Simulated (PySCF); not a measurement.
The vertical singlet excitations below were computed for one of the candidates. Method used: PySCF, TDDFT PBE0/def2-SVPD, vertical, gas phase, core orbitals frozen in the response. Geometries: GFN2-xTB, one conformer each.

```csv
state,E (eV),f,"main configurations (H = HOMO, L = LUMO)"
S1,6.06,0.0019,H→L+1 (97%)
S2,6.14,0.231,H→L (97%)
S3,6.67,0.0086,H→L+2 (97%)
S4,6.85,0.0082,"H→L+3 (57%), H-1→L (42%)"
S5,7.07,0.0095,H→L+4 (99%)
S6,7.53,0.0066,H→L+5 (87%)
S7,7.71,0.0075,"H→L+6 (86%), H→L+5 (8%)"
S8,7.80,0.014,H-1→L+1 (91%)
```

Triplets computed (Tamm–Dancoff): 3.95, 5.39, 5.98 eV.

**Question.** Which structure fits? All have the formula C5H6O.
A. `Cc1ccco1`
B. `O=CC1=CCC1`
C. `C#CCC(C)=O`

**Answer.** A. Its S1, at 6.06 eV, is the highest among the candidates; the nearest of the others has S1 at 4.44 eV. S1 is HOMO→LUMO+1 (97%). Löwdin shares by element: HOMO carbon 80% or more (atoms not listed hold the other 20%); LUMO carbon 55% or more, oxygen 17% (atoms not listed hold the other 28%). At the same level the other candidates give, for their lowest levels:
- `C#CCC(C)=O`: 4.44 eV (f 0.001); 6.17 eV (f 0.002); 6.49 eV (f 0.012); 6.60 eV (f 0.001); 6.85 eV (f 0.009); T1 3.84 eV; HOMO -7.39, LUMO -0.78 eV
- `O=CC1=CCC1`: 3.55 eV (f 0.000); 5.66 eV (f 0.362); 6.25 eV (f 0.000); 6.75 eV (f 0.001); 7.20 eV (f 0.014); T1 3.00 eV; HOMO -7.45, LUMO -1.89 eV

Time and hardware: 3 timed runs behind this (TDDFT PBE0/def2-SVPD; inputs of 12 atoms) needed 17 to 39 s of wall time each, on one thread of Intel Xeon at 2.7 GHz (where recorded). Some hosts were shared, so the times are rough.
